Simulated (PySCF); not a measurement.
**C4H5N (SMILES C=C=CC=N): levels of theory compared**

Aim: a comparison of 6 runs (HF/STO-3G, HF/3-21G, HF/def2-SVP, B3LYP/6-31G*, CCSD(T)/6-31G**) of C4H5N. 

Program for the calculation: PySCF 2.14.0.

### Step 1. The system as given

C4H5N: 10 atoms, total charge 0, spin state singlet. SMILES: `C=C=CC=N`. Geometry: relaxed at GFN2-xTB. This is one conformer, not always the lowest.

Bond lengths: C1–C2 1.291 Å, C2–C3 1.306 Å, C3–C4 1.465 Å, C4–N5 1.259 Å, C1–H6 1.078 Å, C1–H7 1.078 Å, C3–H8 1.082 Å, C4–H9 1.087 Å, N5–H10 1.020 Å. Some angles: C1–C2–C3 176.9°, C2–C3–C4 123.0°, C3–C4–N5 128.7°, C2–C1–H6 121.9°, C2–C1–H7 121.8°, C2–C3–H8 120.1°, C4–C3–H8 116.8°, C3–C4–H9 115.2°, N5–C4–H9 116.2°, C4–N5–H10 114.6°.

### Step 2. Energy and gradient at HF/STO-3G (run 1)

File run.py:

```python
import pyscf.grad
from pyscf import gto, scf

mol = gto.Mole()
mol.atom = '''
C       -0.962620       0.931650       1.435300
C       -0.501520      -0.040470       0.721240
C       -0.004110      -0.975710      -0.043110
C        0.818980      -0.690670      -1.220730
N        1.180420       0.425890      -1.675820
H       -0.419200       1.326450       2.278410
H       -1.925500       1.375170       1.237210
H       -0.194510      -2.016930       0.178910
H        1.160160      -1.564630      -1.768740
H        0.847900       1.229240      -1.142660
'''
mol.verbose = 3
mol.basis = 'sto-3g'
mol.charge = 0
mol.max_memory = 1860
mol.build()

mf = scf.RHF(mol)
mf.conv_tol = 1e-10
mf.kernel()
if not mf.converged:
    mf = mf.newton().run(mf.mo_coeff, mf.mo_occ)

energy = mf.e_tot
print('Final energy', energy)
grad = mf.Gradients().kernel()
dip = mf.dip_moment()
pop, q = mf.mulliken_pop()
```

Command:

```
$ OMP_NUM_THREADS=1 python run.py
```

Output:

```text
converged SCF energy = -206.114201754808
Final energy -206.11420175480833
[... 8 lines left out ...]
Dipole moment(X, Y, Z, Debye): -1.29194, -0.23203,  1.85480
[... 41 lines left out ...]
charge of    9H =      0.15743
```

Run time: 2.8 s. Hardware: 1 thread of Intel Xeon at 2.50GHz (Skylake/Cascade Lake), shared host; peak memory 0.12 GiB.

### Step 3. Energy and forces at HF/3-21G (run 2)

File run.py:

```python
from pyscf import gto, scf

system = gto.M(
    atom=[
    ('C', (-0.962620, 0.931650, 1.435300)),
    ('C', (-0.501520, -0.040470, 0.721240)),
    ('C', (-0.004110, -0.975710, -0.043110)),
    ('C', (0.818980, -0.690670, -1.220730)),
    ('N', (1.180420, 0.425890, -1.675820)),
    ('H', (-0.419200, 1.326450, 2.278410)),
    ('H', (-1.925500, 1.375170, 1.237210)),
    ('H', (-0.194510, -2.016930, 0.178910)),
    ('H', (1.160160, -1.564630, -1.768740)),
    ('H', (0.847900, 1.229240, -1.142660)),
],
    spin=0,
    verbose=4,
    max_memory=1860,
    basis='3-21g',
)

mf = scf.RHF(system)
mf.conv_tol = 1e-10
mf.kernel()
if not mf.converged:
    mf = mf.newton().run(mf.mo_coeff, mf.mo_occ)

etot = mf.e_tot
print('Final energy', etot)
grad = mf.nuc_grad_method().kernel()
mf.analyze()
```

Command:

```
$ OMP_NUM_THREADS=1 python run.py
```

Output:

```text
PySCF version 2.14.0

[... 87 lines left out ...]
DFT Exchange-Correlation Energy =      -28.933184320166077
[... 12 lines left out ...]
MO #11  energy= -0.673089104951863 occ= 2
[... 10 lines left out ...]
MO #22  energy= 0.293636509495985  occ= 0
[... 10 lines left out ...]
MO #33  energy= 0.9601772747244    occ= 0
[... 10 lines left out ...]
MO #44  energy= 1.34586373183607   occ= 0
[... 10 lines left out ...]
MO #55  energy= 2.98488582321198   occ= 0
[... 68 lines left out ...]
Dipole moment(X, Y, Z, Debye): -1.64176, -0.26334,  2.35724
```

Wall time 4.2 s (1 thread of Intel Xeon at 2.50GHz (Skylake/Cascade Lake), shared host); peak memory 0.13 GiB.

Runs 3 to 5 aren't shown in full; the table further down has their settings and results.

### Step 4. The energy at CCSD(T)/6-31G(d,p) (spherical functions) (run 6)

File run.py:

```python
from pyscf import gto, cc

mol = gto.Mole()
mol.atom = [
    ('C', (-0.962620, 0.931650, 1.435300)),
    ('C', (-0.501520, -0.040470, 0.721240)),
    ('C', (-0.004110, -0.975710, -0.043110)),
    ('C', (0.818980, -0.690670, -1.220730)),
    ('N', (1.180420, 0.425890, -1.675820)),
    ('H', (-0.419200, 1.326450, 2.278410)),
    ('H', (-1.925500, 1.375170, 1.237210)),
    ('H', (-0.194510, -2.016930, 0.178910)),
    ('H', (1.160160, -1.564630, -1.768740)),
    ('H', (0.847900, 1.229240, -1.142660)),
]
mol.basis = '6-31g**'
mol.charge = 0
mol.verbose = 3
mol.max_memory = 1860
mol.build()

hf = mol.RHF()
hf.conv_tol = 1e-10
hf.kernel()
if not hf.converged:
    hf = hf.newton().run(hf.mo_coeff, hf.mo_occ)

mycc = cc.CCSD(hf, frozen=5)
mycc.kernel()
e_t = mycc.ccsd_t()
energy = mycc.e_tot + e_t
print('E(%s) = %.9f' % ('CCSD(T)', energy))
dip = hf.dip_moment()
pop, q = hf.mulliken_pop()
```

Command:

```
$ OMP_NUM_THREADS=1 python run.py
```

Output:

```text
converged SCF energy = -208.753972128948
[... 3 lines left out ...]
Dipole moment(X, Y, Z, Debye): -1.65023, -0.43658,  2.35914
[... 106 lines left out ...]
charge of    9H =      0.25808
```

Wall time 81 s (1 thread of Intel Xeon at 2.50GHz (Skylake/Cascade Lake), shared host); peak memory 0.61 GiB.

### Step 5. The series

| run | level | integration grid | Cartesian functions | task | energy (Eh) | dipole moment (D) of the reference | HOMO energy (eV) | LUMO energy (eV) | wall time |
| --- | --- | --- | --- | --- | --- | --- | --- | --- | --- |
| 1 | HF/STO-3G | – | no | gradient | -206.114202 | 2.27 | -8.16 | 6.21 | 2.8 s |
| 2 | HF/3-21G | – | no | gradient | -207.572879 | 2.88 | -9.81 | 2.99 | 4.2 s |
| 3 | HF/def2-SVP | – | no | gradient | -208.589181 | 2.81 | -9.95 | 2.71 | 17 s |
| 4 | B3LYP/6-31G* (spherical functions) | 5 | no | gradient | -210.093610 | 2.68 | -6.90 | -1.17 | 66 s |
| 5 | B3LYP/6-31G* (Cartesian functions) | 5 | yes | gradient | -210.098370 | 2.69 | -6.91 | -1.17 | 64 s |
| 6 | CCSD(T)/6-31G** (spherical functions) | – | no | energy | -209.503234 | 2.91 | -9.80 | 2.93 | 81 s |

### Step 6. Outcome

```
                                          quantity          value
                               run 6: total energy  -209.50323 Eh
       run 6: dipole moment (Hartree–Fock density)         2.91 D
        run 6: HOMO energy (Hartree–Fock orbitals)       -9.80 eV
        run 6: LUMO energy (Hartree–Fock orbitals)        2.93 eV
      run 6: HOMO–LUMO gap (Hartree–Fock orbitals)       12.73 eV
run 6: correlation energy (5 core orbitals frozen)     -749.3 mEh
                             run 6: (T) correction     -28.46 mEh
                              run 6: T1 diagnostic          0.013
```

Among the runs that give it from their own density at one geometry, the dipole moment runs from 2.27 D (HF/STO-3G) to 2.88 D (HF/3-21G). Among the like runs compared (one geometry, species and surroundings), the HOMO–LUMO gap runs from 5.73 eV (B3LYP/6-31G*) to 14.37 eV (HF/STO-3G). The two ends differ in method and basis. In run 1 the basis is minimal, so dipoles, gaps and forces are rough. All runs together took 3.9 min, the longest 81 s.
